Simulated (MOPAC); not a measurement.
# C2H4FN (SMILES [H]/N=C(\C)F) at PM6-D3

Aim: the adiabatic ionisation energy of C2H4FN at PM6-D3, from 2 runs. 

The calculation is run with MOPAC 23.2.5.

2 further runs of the same task are left out: 2 set aside as unsound or not needed.

## Step 1: The structure to begin with

C2H4FN: 8 atoms, total charge 0, spin state singlet. SMILES: `[H]/N=C(\C)F`. All atoms were displaced at random from a relaxed shape. The run starts from this shape.

Bond lengths: C1–C2 1.481 Å, C2–N3 1.263 Å, C2–F4 1.351 Å, C1–H5 1.096 Å, C1–H6 1.104 Å, C1–H7 1.090 Å, N3–H8 1.007 Å. Angles: C1–C2–N3 131.7°, C1–C2–F4 111.5°, N3–C2–F4 116.8°, C2–C1–H5 110.6°, C2–C1–H6 108.3°, C2–C1–H7 110.3°, C2–N3–H8 111.4°, H5–C1–H6 109.2°, H5–C1–H7 109.8°, H6–C1–H7 108.6°.

## Step 2: A structure relaxation at PM6-D3

File calc.mop:

```
PM6-D3 CYCLES=300 DISP GNORM=0.02 PRECISE BONDS THREADS=1 AUX(PRECISION=6)
C2H4FN, PM6-D3
CC(=N)F
C     -0.245213 +1     0.737040 +1    -0.301698 +1
C      0.485275 +1    -0.417952 +1     0.270235 +1
N      0.148598 +1    -1.622827 +1     0.443773 +1
F      1.735803 +1    -0.074794 +1     0.648925 +1
H     -1.257806 +1     0.443742 +1    -0.600109 +1
H     -0.308311 +1     1.523800 +1     0.469577 +1
H      0.292068 +1     1.135705 +1    -1.161888 +1
H     -0.793885 +1    -1.789210 +1     0.129489 +1
```

On the command line:

```bash
mopac calc.mop
```

calc.out:

```text
MOPAC v23.2.5
PM6-D3 CALCULATION RESULTS
[...]
 *  GNORM      - EXIT WHEN GRADIENT NORM DROPS BELOW 0.020
[...]
           Empirical Formula: C2 H4 N F  =     8 atoms
      MOLECULAR POINT GROUP   :   Cs
[...]
 CYCLE:     1 TIME:   0.008 TIME LEFT:  2.00D  GRAD.:    61.621 HEAT: -34.55881
[...]
 CYCLE:    23 TIME:   0.008 TIME LEFT:  2.00D  GRAD.:     0.018 HEAT: -37.39595
[...]
     SCF FIELD WAS ACHIEVED
[...]
                              SUM =        -37.39595 KCAL/MOL = FINAL HEAT OF FORMATION
          TOTAL ENERGY            =       -949.66067 EV
          ELECTRONIC ENERGY       =      -2489.45149 EV
          CORE-CORE REPULSION     =       1539.79082 EV
          COSMO AREA              =         94.21 SQUARE ANGSTROMS
          COSMO VOLUME            =         76.60 CUBIC ANGSTROMS
          GRADIENT NORM           =          0.01795          =       0.00635 PER ATOM
          IONIZATION POTENTIAL    =         10.765016 EV
          HOMO LUMO ENERGIES (EV) =        -10.765  0.696
          NO. OF FILLED LEVELS    =         12
          MOLECULAR WEIGHT        =         61.0587         POINT GROUP:  Cs
[...]
                             CARTESIAN COORDINATES
   1    C       -0.240698949     0.768121358    -0.300216485
   2    C        0.478055959    -0.410674486     0.262622431
   3    N        0.159988319    -1.633763158     0.451379608
   4    F        1.725891233    -0.097524489     0.648398073
   5    H       -1.258055554     0.519258801    -0.630833955
   6    H       -0.328576747     1.582953341     0.438057055
   7    H        0.288762850     1.193094617    -1.169569783
   8    H       -0.760155259    -1.974232542     0.194511938
           Empirical Formula: C2 H4 N F  =     8 atoms
      MOLECULAR POINT GROUP   :   Cs
[...]
              NET ATOMIC CHARGES AND DIPOLE CONTRIBUTIONS
  ATOM NO.   TYPE          CHARGE      No. of ELECS.   s-Pop       p-Pop
    1          C          -0.583682        4.5837     1.09435     3.48933
    2          C           0.403660        3.5963     1.10503     2.49131
    3          N          -0.490246        5.4902     1.68511     3.80513
    4          F          -0.162605        7.1626     1.97109     5.19151
    5          H           0.183271        0.8167     0.81673
    6          H           0.198646        0.8014     0.80135
    7          H           0.198724        0.8013     0.80128
    8          H           0.252231        0.7478     0.74777
 DIPOLE           X         Y         Z       TOTAL
 POINT-CHG.    -2.189     1.688    -1.237     3.028
 HYBRID        -0.581     0.524    -0.347     0.856
 SUM           -2.770     2.212    -1.584     3.883
[...]
 * JOB ENDED NORMALLY *
[...]
```

Run time: 0.06 s. Hardware: 1 thread of Arm Neoverse V1, shared host.

Steps, from the record of the run:

| step | energy from the first frame kept (eV) | largest force (eV/Å) |
| --- | --- | --- |
| 0 | 0.0000 | 2.0311 |
| 1 | -0.0305 | 1.1263 |
| 2 | -0.0574 | 0.6520 |
| 3 | -0.0799 | 0.5228 |
| 4 | -0.0911 | 0.6854 |
| 5 | -0.0973 | 0.6450 |
| 6 | -0.1107 | 0.3299 |
| 7 | -0.1145 | 0.2992 |
| 8 | -0.1182 | 0.1669 |
| 9 | -0.1197 | 0.1203 |
| 10 | -0.1207 | 0.0679 |
| 11 | -0.1215 | 0.0620 |
| 12 | -0.1222 | 0.0664 |
| 13 | -0.1226 | 0.0560 |
| 14 | -0.1229 | 0.0332 |
| 15 | -0.1230 | 0.0161 |
| 16 | -0.1230 | 0.0059 |
| 17 | -0.1230 | 0.0030 |
| 18 | -0.1230 | 0.0020 |
| 19 | -0.1230 | 0.0013 |
| 20 | -0.1230 | 0.0008 |
| 21 | -0.1230 | 0.0006 |
| 22 | -0.1230 | 0.0005 |

After the run. Bond lengths: C1–C2 1.491 Å, C2–N3 1.278 Å, C2–F4 1.343 Å, C1–H5 1.098 Å, C1–H6 1.103 Å, C1–H7 1.103 Å, N3–H8 1.014 Å. Angles: C1–C2–N3 133.8°, C1–C2–F4 111.8°, N3–C2–F4 114.3°, C2–C1–H5 112.4°, C2–C1–H6 111.7°, C2–C1–H7 111.8°, C2–N3–H8 120.6°, H5–C1–H6 107.2°, H5–C1–H7 107.1°, H6–C1–H7 106.3°.

## Step 3: The doublet cation: a structure relaxation at PM6-D3

File calc.mop:

```
PM6-D3 UHF DISP CYCLES=300 CHARGE=1 GNORM=0.05 DOUBLET AUX(PRECISION=6) T=10M THREADS=1
optimise of C2H4FN

C -0.240699 1 0.768121 1 -0.300216 1
C 0.478056 1 -0.410674 1 0.262622 1
N 0.159988 1 -1.633763 1 0.451380 1
F 1.725891 1 -0.097524 1 0.648398 1
H -1.258056 1 0.519259 1 -0.630834 1
H -0.328577 1 1.582953 1 0.438057 1
H 0.288763 1 1.193095 1 -1.169570 1
H -0.760155 1 -1.974233 1 0.194512 1
```

On the command line:

```bash
mopac calc.mop
```

calc.out, cut to the lines that bear on the results:

```text
MOPAC v23.2.5
PM6-D3 CALCULATION RESULTS
[...]
 *  GNORM      - EXIT WHEN GRADIENT NORM DROPS BELOW 0.050
[...]
           Empirical Formula: C2 H4 N F  =     8 atoms
      MOLECULAR POINT GROUP   :   Cs
[...]
 CYCLE:     1 TIME:   0.008 TIME LEFT: 10.00M  GRAD.:   118.625 HEAT:  196.9373
[...]
 CYCLE:    47 TIME:   0.000 TIME LEFT: 10.00M  GRAD.:     0.039 HEAT:  182.6646
[...]
     SCF FIELD WAS ACHIEVED
[...]
                              SUM =        182.66455 KCAL/MOL = FINAL HEAT OF FORMATION
          TOTAL ENERGY            =       -940.12071 EV
          ELECTRONIC ENERGY       =      -2473.68126 EV
          CORE-CORE REPULSION     =       1533.56055 EV
          COSMO AREA              =         93.80 SQUARE ANGSTROMS
          COSMO VOLUME            =         75.64 CUBIC ANGSTROMS
          GRADIENT NORM           =          0.03900          =       0.01379 PER ATOM
          IONIZATION POTENTIAL    =         18.240131 EV
          ALPHA SOMO LUMO (EV)    =        -19.161 -6.521
          BETA  SOMO LUMO (EV)    =        -18.240 -8.208
          NO. OF ALPHA ELECTRONS  =         12
          NO. OF BETA  ELECTRONS  =         11
          MOLECULAR WEIGHT        =         61.0587         POINT GROUP:  Cs
[...]
                             CARTESIAN COORDINATES
[...]
              NET ATOMIC CHARGES AND DIPOLE CONTRIBUTIONS
  ATOM NO.   TYPE          CHARGE      No. of ELECS.   s-Pop       p-Pop
    1          C          -0.552837        4.5528     1.09710     3.45574
    2          C           0.457149        3.5429     1.12751     2.41534
    3          N          -0.057236        5.0572     1.49960     3.55764
    4          F           0.014910        6.9851     1.97411     5.01098
    5          H           0.237723        0.7623     0.76228
    6          H           0.261589        0.7384     0.73841
    7          H           0.261596        0.7384     0.73840
    8          H           0.377107        0.6229     0.62289
 DIPOLE           X         Y         Z       TOTAL
 POINT-CHG.    -3.303    -1.107    -0.964     3.614
 HYBRID         0.068    -0.613     0.181     0.642
 SUM           -3.235    -1.720    -0.783     3.746
[...]
                    (S**2)  =    0.811225
[...]
 * JOB ENDED NORMALLY *
[...]
```

It took 0.1 s on 1 thread of Arm Neoverse V1, shared host.

Steps, from the record of the run:

| step | energy from the first frame kept (eV) | largest force (eV/Å) |
| --- | --- | --- |
| 0 | 0.0000 | 3.3174 |
| 2 | -0.4228 | 2.9239 |
| 4 | -0.5436 | 1.0062 |
| 6 | -0.5653 | 0.3129 |
| 8 | -0.5863 | 0.3866 |
| 10 | -0.6048 | 0.2138 |
| 12 | -0.6093 | 0.1272 |
| 14 | -0.6161 | 0.1361 |
| 16 | -0.6184 | 0.0416 |
| 18 | -0.6187 | 0.0225 |
| 20 | -0.6188 | 0.0131 |
| 22 | -0.6189 | 0.0059 |
| 24 | -0.6189 | 0.0032 |
| 26 | -0.6189 | 0.0030 |
| 28 | -0.6189 | 0.0026 |
| 30 | -0.6189 | 0.0024 |
| 32 | -0.6189 | 0.0023 |
| 34 | -0.6189 | 0.0034 |
| 36 | -0.6189 | 0.0056 |
| 38 | -0.6189 | 0.0146 |
| 40 | -0.6189 | 0.0094 |
| 42 | -0.6189 | 0.0063 |
| 44 | -0.6189 | 0.0017 |
| 46 | -0.6189 | 0.0009 |

After the run. Bond lengths: C1–C2 1.472 Å, C2–N3 1.281 Å, C2–F4 1.327 Å, C1–H5 1.109 Å, C1–H6 1.120 Å, C1–H7 1.120 Å, N3–H8 1.000 Å. Angles: C1–C2–N3 125.6°, C1–C2–F4 118.2°, N3–C2–F4 116.3°, C2–C1–H5 115.7°, C2–C1–H6 111.9°, C2–C1–H7 111.9°, C2–N3–H8 167.0°, H5–C1–H6 106.1°, H5–C1–H7 106.1°, H6–C1–H7 104.5°.

## Step 4: What came out

At PM6-D3:

| quantity | value |
| --- | --- |
| run 1, PM6-D3: total energy at the end | -34.89939 Eh |
| run 1, PM6-D3: dipole moment | 3.88 D |
| run 1, PM6-D3: HOMO energy | -10.77 eV |
| run 1, PM6-D3: LUMO energy | 0.70 eV |
| run 1, PM6-D3: HOMO–LUMO gap | 11.46 eV |
| run 1, PM6-D3: dispersion energy | -3.73 kJ/mol |
| run 1, PM6-D3: heat of formation | -37.4 kcal/mol |
| doublet cation: total energy at the end | -34.54880 Eh |
| doublet cation: HOMO energy (over α and β) | -18.24 eV |
| doublet cation: LUMO energy (over α and β) | -8.21 eV |
| doublet cation: dispersion energy | -3.47 kJ/mol |
| doublet cation: heat of formation | 182.7 kcal/mol |
| doublet cation: ⟨S²⟩ | 0.811 |
| adiabatic ionisation energy (to the doublet cation, no zero-point term) | 9.543 eV |

What this shows: The adiabatic ionisation energy (to the doublet cation, no zero-point term) is 9.54 eV (220 kcal/mol). The optimisation (run 1, PM6-D3) took 22 steps and changed the energy by -0.123 eV. The optimisation (doublet cation) took 46 steps and changed the energy by -0.619 eV.
